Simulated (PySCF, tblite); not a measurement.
# C₃H₈Si: bond homolysis, EPR parameters, part 2 of 4

tblite 0.8.0 and PySCF 2.14.0. Atoms count from 0.

## (15) Relaxing the molecule with GFN2-xTB

This step treats C3H7Si radical, labelled `C=[C]C[SiH3]` (the label fixes atoms and charge, not where charge and spin sit).

Job settings and geometry (Å):

```
{"job": {"kind": "relax", "xc": "GFN2-xTB", "basis": "xTB"}, "charge": 0, "multiplicity": 2}
C      1.618200    -1.255100     0.438900
C      1.027400    -0.030800     0.464200
C      0.131500     0.519200    -0.536900
Si    -1.688700     0.555600     0.031900
H      2.242000    -1.608800     1.263700
H      1.430900    -1.927800    -0.410100
H      0.156800    -0.046500    -1.488300
H      0.396400     1.577200    -0.781200
H     -2.156000    -0.863200     0.273400
H     -2.569100     1.197100    -0.962500
H     -1.805500     1.294200     1.330200
```

The log of the run:

```text
step      E/eV     max force
  0    -315.03455    3.640
  1    -315.15789    2.602
  2    -315.22551    0.642
  3    -315.24469    0.346
  4    -315.25434    0.318
  5    -315.25894    0.303
  6    -315.26565    0.233
  7    -315.27203    0.284
  8    -315.28079    0.314
  9    -315.28777    0.233
 10    -315.29311    0.253
 11    -315.29717    0.218
 12    -315.30181    0.190
 13    -315.30664    0.156
 14    -315.30960    0.129
 15    -315.31104    0.103
 16    -315.31232    0.115
 17    -315.31345    0.105
 18    -315.31417    0.062
 19    -315.31454    0.053
 20    -315.31479    0.048
 21    -315.31506    0.053
 22    -315.31535    0.058
 23    -315.31560    0.048
 24    -315.31581    0.040
 25    -315.31596    0.032
 26    -315.31607    0.031
 27    -315.31616    0.030
 28    -315.31628    0.032
 29    -315.31640    0.030
 30    -315.31650    0.027
 31    -315.31658    0.023
 32    -315.31664    0.027
 33    -315.31673    0.030
 34    -315.31685    0.031
 35    -315.31697    0.029
 36    -315.31706    0.027
 37    -315.31714    0.025
 38    -315.31723    0.029
 39    -315.31733    0.027
 40    -315.31743    0.030
 41    -315.31755    0.042
 42    -315.31774    0.054
 43    -315.31806    0.074
 44    -315.31846    0.072
 45    -315.31880    0.045
 46    -315.31900    0.038
 47    -315.31912    0.036
 48    -315.31930    0.046
 49    -315.31953    0.042
 50    -315.31971    0.028
 51    -315.31980    0.024
 52    -315.31988    0.037
 53    -315.32000    0.049
 54    -315.32029    0.054
 55    -315.32052    0.041
 56    -315.32070    0.045
 57    -315.32095    0.049
 58    -315.32131    0.056
 59    -315.32184    0.068
 60    -315.32231    0.056
 61    -315.32225    0.094
 62    -315.32275    0.051
 63    -315.32298    0.049
 64    -315.32582    0.123
 65    -315.32671    0.112
 66    -315.32739    0.066
 67    -315.32782    0.112
 68    -315.32846    0.068
 69    -315.32938    0.056
 70    -315.32990    0.061
 71    -315.33044    0.063
 72    -315.33108    0.088
 73    -315.33137    0.163
 74    -315.33251    0.077
 75    -315.33315    0.059
 76    -315.33361    0.062
 77    -315.33376    0.042
 78    -315.33391    0.024
 79    -315.33406    0.029
 80    -315.33422    0.045
 81    -315.33439    0.072
 82    -315.33461    0.082
 83    -315.33495    0.092
 84    -315.33546    0.078
 85    -315.33616    0.067
 86    -315.33696    0.065
 87    -315.32194    0.790
 88    -315.33762    0.059
 89    -315.33797    0.063
 90    -315.33636    0.384
 91    -315.33893    0.056
 92    -315.33954    0.067
 93    -315.33063    0.656
 94    -315.34003    0.047
 95    -315.34042    0.054
 96    -315.33218    0.658
 97    -315.34101    0.036
 98    -315.34143    0.035
 99    -315.33620    0.520
100    -315.34199    0.020
101    -315.34233    0.020
102    -315.34226    0.199
103    -315.34285    0.032
104    -315.34297    0.041
105    -315.34311    0.054
106    -315.34316    0.034
107    -315.34320    0.008
```

Along the way: (not every step is listed)

```csv
step,energy from step 0 (eV),largest force (eV/Å)
0,0.0000,3.6400
1,-0.1233,2.6022
2,-0.1910,0.6420
3,-0.2101,0.3463
4,-0.2198,0.3179
5,-0.2244,0.3034
6,-0.2311,0.2333
7,-0.2375,0.2845
8,-0.2462,0.3136
17,-0.2789,0.1051
26,-0.2815,0.0306
35,-0.2824,0.0295
44,-0.2839,0.0719
53,-0.2854,0.0493
62,-0.2882,0.0507
71,-0.2959,0.0630
80,-0.2997,0.0448
89,-0.3034,0.0631
98,-0.3069,0.0346
102,-0.3077,0.1987
103,-0.3083,0.0322
104,-0.3084,0.0412
105,-0.3086,0.0540
106,-0.3086,0.0343
107,-0.3087,0.0077
```

Close pairs (by a distance rule), those that changed most:

```csv
bond,before (Å),after (Å),change (Å)
C0–C1,1.360,1.294,-0.066
Si3–H8,1.513,1.462,-0.052
Si3–H10,1.498,1.462,-0.037
C2–H7,1.118,1.091,-0.027
C2–Si3,1.907,1.924,+0.016
C2–H6,1.107,1.092,-0.015
C0–H4,1.093,1.082,-0.011
C1–C2,1.452,1.441,-0.011
```

The next job starts from the end point, and lists it.

## (16) Harmonic vibrations with GFN2-xTB

Job settings and geometry (Å):

```
{"job": {"kind": "ir", "xc": "GFN2-xTB", "basis": "xTB"}, "charge": 0, "multiplicity": 2}
C      1.683874    -1.234512     0.483604
C      0.646502    -0.514757     0.202556
C     -0.025282     0.356643    -0.727807
Si    -1.741241     0.633234     0.096547
H      1.766575    -1.798928     1.403165
H      2.553748    -1.326985    -0.172935
H     -0.133843    -0.103961    -1.711715
H      0.503176     1.304229    -0.841807
H     -2.380756    -0.673207     0.239151
H     -2.574837     1.503484    -0.741834
H     -1.514120     1.265891     1.394382
```

The log of the run:

```text
mode    cm-1     km/mol
  1      32.2      1.99
  2      90.8      3.43
  3     176.8      0.82
  4     266.7      8.31
  5     441.7      0.04
  6     511.3     30.04
  7     533.3     40.18
  8     707.8     18.99
  9     741.2     42.42
 10     762.1    199.76
 11     793.9    280.50
 12     794.9    352.23
 13     859.7     11.29
 14     943.0      3.21
 15    1030.0     11.27
 16    1079.2     10.89
 17    1125.2     36.81
 18    1393.3      1.42
 19    1411.2      1.99
 20    1818.6     73.73
 21    2220.2    379.34
 22    2280.9    148.61
 23    2282.2    414.35
 24    2835.3     70.58
 25    2930.6     32.42
 26    2947.2     31.12
 27    3019.5     29.21
ZPE 203.536  H(298)-E 224.056  G(298)-E 123.806 kJ/mol  S 336.24 J/(mol K)
```

The strongest bands and the atoms that carry them (share of the mass-weighted mode):

```csv
cm⁻¹,km/mol,atoms
762,199.8,"H10 48 %, H8 47 %"
794,280.5,"H9 48 %, H10 40 %"
795,352.2,"H8 44 %, H9 40 %"
1819,73.7,"C1 61 %, C0 35 %"
2220,379.3,H9 96 %
2281,148.6,"H10 66 %, H8 32 %"
2282,414.4,"H8 65 %, H10 31 %"
2835,70.6,H5 92 %
```

## (17) Optimising the geometry at PBE0-D3(BJ)/def2-SVP

This step treats C₃H₇Si radical, labelled `C=[C]C[SiH3]` (the label fixes atoms and charge, not where charge and spin sit).

Settings changed since step 16:

```diff
@@ -1,2 +1,2 @@
-{"job": {"kind": "ir", "xc": "GFN2-xTB", "basis": "xTB"}, "charge": 0, "multiplicity": 2}
+{"job": {"xc": "PBE0", "basis": "def2-SVP", "d3": "d3bj", "grid": 1, "kind": "geom"}, "charge": 0, "multiplicity": 2}
 C      1.683874    -1.234512     0.483604
```

The log of the run:

```text
step   0  E = -407.46950112  max force = 0.016102
step   1  E = -407.47288666  max force = 0.004261
step   2  E = -407.47329412  max force = 0.002112
step   3  E = -407.47344244  max force = 0.001640
step   4  E = -407.47358896  max force = 0.000538
step   5  E = -407.47342459  max force = 0.009445
step   6  E = -407.47418512  max force = 0.005632
step   7  E = -407.47439608  max force = 0.004781
step   8  E = -407.47514784  max force = 0.003510
step   9  E = -407.47552811  max force = 0.001929
step  10  E = -407.47565793  max force = 0.000419
step  11  E = -407.47567054  max force = 0.000384
optimisation converged
```

It took 52 s on 1 thread of Arm Neoverse V1, shared host.

The steps of the relaxation: (the energy doesn't fall at every step)

```csv
step,energy from step 0 (eV),largest force component (eV/Å)
0,0.0000,0.8280
1,-0.0921,0.2191
2,-0.1032,0.1086
3,-0.1072,0.0843
4,-0.1112,0.0277
5,-0.1068,0.4857
6,-0.1275,0.2896
7,-0.1332,0.2458
8,-0.1537,0.1805
9,-0.1640,0.0992
10,-0.1675,0.0215
11,-0.1679,0.0197
```

Close pairs (by a distance rule), those that changed most:

```csv
bond,before (Å),after (Å),change (Å)
Si3–H10,1.462,1.493,+0.031
Si3–H8,1.462,1.493,+0.031
Si3–H9,1.468,1.496,+0.028
C2–Si3,1.924,1.901,-0.023
C0–C1,1.294,1.315,+0.022
C2–H6,1.092,1.110,+0.018
C1–C2,1.441,1.458,+0.018
C0–H4,1.082,1.096,+0.014
```

The final coordinates are the input of the step that follows.

```csv
at the end point,value
point group (found at 0.08 Å tolerance),C1
"rotational constants (GHz, main isotopes)","17.543, 2.736, 2.556"
dipole moment (D),0.88
⟨S²⟩,0.764
```

## (18) Single point (C₃H₇Si radical, C=[C]C[SiH3]): M06-2X/def2-TZVP

Geometry: PBE0-D3(BJ)/def2-SVP.

Job settings and geometry (Å):

```
{"job": {"kind": "sp", "xc": "M06-2X", "basis": "def2-TZVP", "grid": 3}, "charge": 0, "multiplicity": 2}
C      1.635323    -1.291554     0.505548
C      0.938469    -0.180803     0.404726
C      0.103768     0.572880    -0.523865
Si    -1.730295     0.526897    -0.025433
H      2.128745    -1.587409     1.438168
H      1.759205    -1.972839    -0.352647
H      0.189613     0.166401    -1.553435
H      0.415094     1.631432    -0.573042
H     -2.214810    -0.885008    -0.027205
H     -2.529844     1.322791    -1.007352
H     -1.909863     1.109200     1.337362
```

The log of the run:

```text
coarse grid: 39256 points
cycle   1  E = -407.8542321058  dE =  2.359e-01  |g| = 1.930e-01  |ddm| = 1.696e+00
cycle   2  E = -407.8712442675  dE = -1.701e-02  |g| = 1.290e-01  |ddm| = 2.963e-01
cycle   3  E = -407.8796565003  dE = -8.412e-03  |g| = 4.219e-02  |ddm| = 1.427e-01
cycle   4  E = -407.8808125945  dE = -1.156e-03  |g| = 2.238e-02  |ddm| = 6.216e-02
cycle   5  E = -407.8811801733  dE = -3.676e-04  |g| = 7.189e-03  |ddm| = 2.111e-02
cycle   6  E = -407.8812813623  dE = -1.012e-04  |g| = 2.829e-03  |ddm| = 1.857e-02
cycle   7  E = -407.8813043209  dE = -2.296e-05  |g| = 1.107e-03  |ddm| = 8.925e-03
cycle   8  E = -407.8813090733  dE = -4.752e-06  |g| = 5.007e-04  |ddm| = 4.024e-03
final grid: 130192 points
cycle   9  E = -407.8815531341  dE = -7.162e-06  |g| = 1.067e-03  |ddm| = 1.165e-02
cycle  10  E = -407.8815536077  dE = -4.736e-07  |g| = 6.770e-04  |ddm| = 1.636e-03
cycle  11  E = -407.8815538416  dE = -2.338e-07  |g| = 2.039e-04  |ddm| = 5.657e-04
cycle  12  E = -407.8815539100  dE = -6.843e-08  |g| = 1.139e-04  |ddm| = 3.352e-04
cycle  13  E = -407.8815539495  dE = -3.952e-08  |g| = 5.630e-05  |ddm| = 3.467e-04
cycle  14  E = -407.8815539580  dE = -8.489e-09  |g| = 3.773e-05  |ddm| = 1.660e-04
converged SCF energy = -407.8815539580
```

Wall time 28 s (1 thread of Arm Neoverse V1, shared host); peak memory 0.83 GiB.

## (19) Geometry optimisation with GFN2-xTB

This step treats C₃H₅ radical, labelled `[CH2]C=C` (the label fixes atoms and charge, not where charge and spin sit).

Job settings and geometry (Å):

```
{"job": {"kind": "relax", "xc": "GFN2-xTB", "basis": "xTB"}, "charge": 0, "multiplicity": 2}
C      1.618200    -1.255100     0.438900
C      1.027400    -0.030800     0.464200
C      0.131500     0.519200    -0.536900
H      2.242700    -1.590400     1.231800
H      1.438600    -1.929900    -0.389900
H      1.219100     0.594400     1.352700
H      0.156800    -0.046500    -1.488300
H      0.396400     1.577200    -0.781200
```

The log of the run:

```text
step      E/eV     max force
  0    -240.72177    3.423
  1    -240.92586    2.358
  2    -241.12972    1.000
  3    -241.20325    0.791
  4    -241.25120    0.632
  5    -241.26404    0.558
  6    -241.28093    0.371
  7    -241.29179    0.343
  8    -241.30247    0.323
  9    -241.31555    0.346
 10    -241.32725    0.379
 11    -241.33774    0.368
 12    -241.34623    0.265
 13    -241.35103    0.158
 14    -241.35280    0.106
 15    -241.35374    0.091
 16    -241.35439    0.076
 17    -241.35489    0.061
 18    -241.35522    0.079
 19    -241.35536    0.036
 20    -241.35541    0.023
 21    -241.35545    0.021
 22    -241.35549    0.021
 23    -241.35554    0.027
 24    -241.35563    0.031
 25    -241.35573    0.031
 26    -241.35579    0.016
 27    -241.35581    0.010
```

Along the way:

```csv
step,energy from step 0 (eV),largest force (eV/Å)
0,0.0000,3.4227
1,-0.2041,2.3578
2,-0.4079,1.0003
3,-0.4815,0.7908
4,-0.5294,0.6317
5,-0.5423,0.5583
6,-0.5592,0.3713
7,-0.5700,0.3434
8,-0.5807,0.3230
9,-0.5938,0.3461
10,-0.6055,0.3792
11,-0.6160,0.3685
12,-0.6245,0.2652
13,-0.6293,0.1584
14,-0.6310,0.1063
15,-0.6320,0.0914
16,-0.6326,0.0755
17,-0.6331,0.0611
18,-0.6335,0.0792
19,-0.6336,0.0364
20,-0.6336,0.0234
21,-0.6337,0.0215
22,-0.6337,0.0215
23,-0.6338,0.0273
24,-0.6339,0.0305
25,-0.6340,0.0311
26,-0.6340,0.0163
27,-0.6340,0.0097
```

Distances of close pairs at the start and the end, largest changes first:

```csv
bond,before (Å),after (Å),change (Å)
C1–C2,1.452,1.372,-0.080
C2–H7,1.118,1.075,-0.043
C2–H6,1.107,1.076,-0.031
C1–H5,1.103,1.083,-0.020
C0–C1,1.360,1.372,+0.013
C0–H3,1.064,1.074,+0.011
C0–H4,1.084,1.076,-0.008
```

The end geometry stands in the next job.

## (20) Vibrational analysis with GFN2-xTB

Job settings and geometry (Å):

```
{"job": {"kind": "ir", "xc": "GFN2-xTB", "basis": "xTB"}, "charge": 0, "multiplicity": 2}
C      1.587705    -1.276989     0.450431
C      1.114593     0.010568     0.413536
C      0.411250     0.545640    -0.636098
H      2.132983    -1.652012     1.296842
H      1.422952    -1.950773    -0.372212
H      1.310040     0.644904     1.269758
H      0.190482    -0.044522    -1.508309
H      0.060744     1.561364    -0.622797
```

The log of the run:

```text
mode    cm-1     km/mol
  1     426.7      0.28
  2     512.4      3.16
  3     514.4      0.32
  4     762.2     45.26
  5     781.1      0.01
  6     910.2      0.15
  7     992.5     14.23
  8    1034.4      0.78
  9    1264.4      0.00
 10    1271.2      0.09
 11    1373.3      0.22
 12    1467.3      0.01
 13    1489.4      1.37
 14    3048.2     36.14
 15    3111.3      9.05
 16    3115.2     23.52
 17    3148.3     18.96
 18    3155.9     58.03
ZPE 169.740  H(298)-E 182.422  G(298)-E 105.388 kJ/mol  S 258.37 J/(mol K)
```

The strongest bands and the atoms that carry them (share of the mass-weighted mode):

```csv
cm⁻¹,km/mol,atoms
512,3.2,"H3 44 %, C1 23 %, H7 16 %, H4 13 %"
762,45.3,"H4 16 %, H6 16 %, H3 15 %, H7 15 %"
992,14.2,"H5 70 %, C1 10 %"
3048,36.1,H5 91 %
3111,9.1,"H6 35 %, H4 34 %, H7 14 %, H3 13 %"
3115,23.5,"H4 34 %, H6 31 %, H7 16 %, H3 15 %"
3148,19.0,"H7 36 %, H3 29 %, H6 15 %, H4 10 %"
3156,58.0,"H3 36 %, H7 26 %, H4 15 %, H6 12 %"
```

## (21) Relaxing the molecule at PBE0-D3(BJ)/def2-SVP

This step treats C3H5 radical, labelled `[CH2]C=C` (the label fixes atoms and charge, not where charge and spin sit).

Settings changed since step 20:

```diff
@@ -1,2 +1,2 @@
-{"job": {"kind": "ir", "xc": "GFN2-xTB", "basis": "xTB"}, "charge": 0, "multiplicity": 2}
+{"job": {"xc": "PBE0", "basis": "def2-SVP", "d3": "d3bj", "grid": 1, "kind": "geom"}, "charge": 0, "multiplicity": 2}
 C      1.587705    -1.276989     0.450431
```

The log of the run:

```text
step   0  E = -117.02771032  max force = 0.011991
step   1  E = -117.02905156  max force = 0.002102
step   2  E = -117.02905988  max force = 0.000125
optimisation converged
```

Run time: 4.5 s. Hardware: 1 thread of Arm Neoverse V1, shared host.

Step by step:

```csv
step,energy from step 0 (eV),largest force component (eV/Å)
0,0.0000,0.6166
1,-0.0365,0.1081
2,-0.0367,0.0064
```

Close pairs (by a distance rule), those that changed most:

```csv
bond,before (Å),after (Å),change (Å)
C2–H6,1.076,1.094,+0.018
C0–H4,1.076,1.094,+0.018
C0–H3,1.074,1.092,+0.017
C2–H7,1.075,1.092,+0.017
C1–H5,1.083,1.097,+0.013
C1–C2,1.372,1.385,+0.013
C0–C1,1.372,1.385,+0.013
```

Where it ended (Å):

```
C     1.5946   -1.2911    0.4550
C     1.1139    0.0074    0.4111
C     0.4033    0.5579   -0.6430
H     2.1493   -1.6638    1.3184
H     1.4298   -1.9805   -0.3783
H     1.3118    0.6497    1.2780
H     0.1740   -0.0320   -1.5354
H     0.0519    1.5913   -0.6152
```

```csv
at the end point,value
point group (found at 0.08 Å tolerance),C2v
"rotational constants (GHz, main isotopes)","54.457, 10.296, 8.659"
dipole moment (D),0.05
⟨S²⟩,0.792
```

## (22) Optimising the geometry with GFN2-xTB

This step treats SiH₃ radical, labelled `[SiH3]` (the label fixes atoms and charge, not where charge and spin sit).

Job settings and geometry (Å):

```
{"job": {"kind": "relax", "xc": "GFN2-xTB", "basis": "xTB"}, "charge": 0, "multiplicity": 2}
Si    -1.670000     0.534900     0.047200
H     -2.175700    -0.847700     0.251600
H     -2.542300     1.192100    -0.964600
H     -1.801100     1.312800     1.316500
```

The log of the run:

```text
step      E/eV     max force
  0     -86.71613    1.182
  1     -86.74578    0.920
  2     -86.78240    0.354
  3     -86.78694    0.309
  4     -86.81080    0.207
  5     -86.81188    0.096
  6     -86.81217    0.005
```

The steps of the relaxation:

```csv
step,energy from step 0 (eV),largest force (eV/Å)
0,0.0000,1.1819
1,-0.0296,0.9196
2,-0.0663,0.3542
3,-0.0708,0.3089
4,-0.0947,0.2072
5,-0.0957,0.0962
6,-0.0960,0.0054
```

Distances of close pairs at the start and the end, largest changes first:

```csv
bond,before (Å),after (Å),change (Å)
Si0–H3,1.494,1.449,-0.045
Si0–H2,1.489,1.449,-0.040
Si0–H1,1.486,1.449,-0.037
```

The end geometry stands in the next job.

## (23) Infrared spectrum with GFN2-xTB

Job settings and geometry (Å):

```
{"job": {"kind": "ir", "xc": "GFN2-xTB", "basis": "xTB"}, "charge": 0, "multiplicity": 2}
Si    -1.819949     0.544286     0.090045
H     -2.123564    -0.864004     0.248024
H     -2.500105     1.203584    -1.006597
H     -1.745529     1.308264     1.319204
```

The log of the run:

```text
mode    cm-1     km/mol
  1     492.6     32.56
  2     764.1    211.75
  3     766.4    212.43
  4    2358.6      4.20
  5    2388.5    491.75
  6    2389.1    492.08
ZPE 54.785  H(298)-E 65.772  G(298)-E 0.458 kJ/mol  S 219.06 J/(mol K)
```

The strongest bands and the atoms that carry them (share of the mass-weighted mode):

```csv
cm⁻¹,km/mol,atoms
493,32.6,"H3 30 %, H1 30 %, H2 30 %"
764,211.8,"H3 48 %, H1 45 %"
766,212.4,"H2 61 %, H1 19 %, H3 16 %"
2359,4.2,"H1 36 %, H3 33 %, H2 31 %"
2388,491.8,"H1 55 %, H2 37 %"
2389,492.1,"H3 60 %, H2 29 %"
```

## (24) Geometry optimisation at PBE0-D3(BJ)/def2-SVP

This step treats SiH3 radical, labelled `[SiH3]` (the label fixes atoms and charge, not where charge and spin sit).

Job settings and geometry (Å):

```
{"job": {"xc": "PBE0", "basis": "def2-SVP", "d3": "d3bj", "grid": 1, "kind": "geom"}, "charge": 0, "multiplicity": 2}
Si    -1.819949     0.544286     0.090045
H     -2.123564    -0.864004     0.248024
H     -2.500105     1.203584    -1.006597
H     -1.745529     1.308264     1.319204
```

The log of the run:

```text
step   0  E = -291.00493562  max force = 0.018070
step   1  E = -291.00795366  max force = 0.002323
step   2  E = -291.00801445  max force = 0.000364
step   3  E = -291.00801905  max force = 0.000063
optimisation converged
```

Wall time 1.3 s (1 thread of Arm Neoverse V1, shared host).

Relaxation path:

```csv
step,energy from step 0 (eV),largest force component (eV/Å)
0,0.0000,0.9292
1,-0.0821,0.1195
2,-0.0838,0.0187
3,-0.0839,0.0032
```

Distances of close pairs at the start and the end, largest changes first:

```csv
bond,before (Å),after (Å),change (Å)
Si0–H3,1.449,1.494,+0.045
Si0–H2,1.449,1.494,+0.045
Si0–H1,1.449,1.494,+0.045
```

Final coordinates:

```xyz
4
H3Si
Si   -1.72552    0.54337    0.05908
H    -2.15523   -0.87352    0.25964
H    -2.53097    1.21010   -1.00822
H    -1.77645    1.31252    1.33907
```

```csv
at the end point,value
point group (found at 0.08 Å tolerance),C3v
"rotational constants (GHz, main isotopes)","139.6, 139.5, 82.354"
dipole moment (D),0.03
⟨S²⟩,0.752
```

## (25) Single point (C3H5 radical): M06-2X/def2-TZVP

Geometry: PBE0-D3(BJ)/def2-SVP.

Job settings and geometry (Å):

```
{"job": {"kind": "sp", "xc": "M06-2X", "basis": "def2-TZVP", "grid": 3}, "charge": 0, "multiplicity": 2}
C      1.594643    -1.291088     0.454976
C      1.113924     0.007411     0.411134
C      0.403254     0.557915    -0.642996
H      2.149334    -1.663846     1.318391
H      1.429816    -1.980538    -0.378255
H      1.311802     0.649651     1.278001
H      0.174030    -0.031951    -1.535357
H      0.051936     1.591304    -0.615171
```

The log of the run:

```text
coarse grid: 27904 points
cycle   1  E = -117.2178310809  dE =  2.208e-01  |g| = 1.463e-01  |ddm| = 1.328e+00
cycle   2  E = -117.2284997369  dE = -1.067e-02  |g| = 8.902e-02  |ddm| = 1.792e-01
cycle   3  E = -117.2329867601  dE = -4.487e-03  |g| = 2.630e-02  |ddm| = 8.053e-02
cycle   4  E = -117.2336601414  dE = -6.734e-04  |g| = 1.031e-02  |ddm| = 3.207e-02
cycle   5  E = -117.2337851028  dE = -1.250e-04  |g| = 5.666e-03  |ddm| = 1.257e-02
cycle   6  E = -117.2338451262  dE = -6.002e-05  |g| = 9.249e-04  |ddm| = 1.378e-02
cycle   7  E = -117.2338469351  dE = -1.809e-06  |g| = 1.850e-04  |ddm| = 2.575e-03
final grid: 91400 points
cycle   8  E = -117.2345663360  dE = -4.560e-06  |g| = 5.528e-04  |ddm| = 6.552e-03
cycle   9  E = -117.2345664923  dE = -1.564e-07  |g| = 3.709e-04  |ddm| = 8.008e-04
cycle  10  E = -117.2345665627  dE = -7.033e-08  |g| = 1.187e-04  |ddm| = 2.623e-04
cycle  11  E = -117.2345665801  dE = -1.739e-08  |g| = 4.894e-05  |ddm| = 1.828e-04
cycle  12  E = -117.2345665846  dE = -4.540e-09  |g| = 2.852e-05  |ddm| = 7.499e-05
converged SCF energy = -117.2345665846
```

It took 11 s on 1 thread of Arm Neoverse V1, shared host; peak memory 0.61 GiB.

## (26) Single point (SiH3 radical): M06-2X/def2-TZVP

Geometry: PBE0-D3(BJ)/def2-SVP.

Job settings and geometry (Å):

```
{"job": {"kind": "sp", "xc": "M06-2X", "basis": "def2-TZVP", "grid": 3}, "charge": 0, "multiplicity": 2}
Si    -1.725525     0.543371     0.059078
H     -2.155232    -0.873524     0.259640
H     -2.530972     1.210096    -1.008218
H     -1.776454     1.312519     1.339067
```

The log of the run:

```text
coarse grid: 13832 points
cycle   1  E = -291.1981440268  dE = -2.411e-01  |g| = 9.325e-02  |ddm| = 9.275e-01
cycle   2  E = -291.2049436806  dE = -6.800e-03  |g| = 3.910e-02  |ddm| = 1.396e-01
cycle   3  E = -291.2057914641  dE = -8.478e-04  |g| = 1.130e-02  |ddm| = 5.263e-02
cycle   4  E = -291.2059419343  dE = -1.505e-04  |g| = 2.255e-03  |ddm| = 2.178e-02
cycle   5  E = -291.2059523037  dE = -1.037e-05  |g| = 7.184e-04  |ddm| = 5.831e-03
cycle   6  E = -291.2059533258  dE = -1.022e-06  |g| = 1.759e-04  |ddm| = 1.801e-03
final grid: 48608 points
cycle   7  E = -291.2055619941  dE = -2.656e-06  |g| = 8.475e-04  |ddm| = 2.606e-03
cycle   8  E = -291.2055621579  dE = -1.638e-07  |g| = 3.443e-04  |ddm| = 6.479e-04
cycle   9  E = -291.2055621846  dE = -2.668e-08  |g| = 4.430e-05  |ddm| = 2.376e-04
cycle  10  E = -291.2055621879  dE = -3.357e-09  |g| = 8.456e-06  |ddm| = 1.255e-04
converged SCF energy = -291.2055621879
```

Run time: 1.8 s. Hardware: 1 thread of Arm Neoverse V1, shared host.

[end of part 2 of 4]
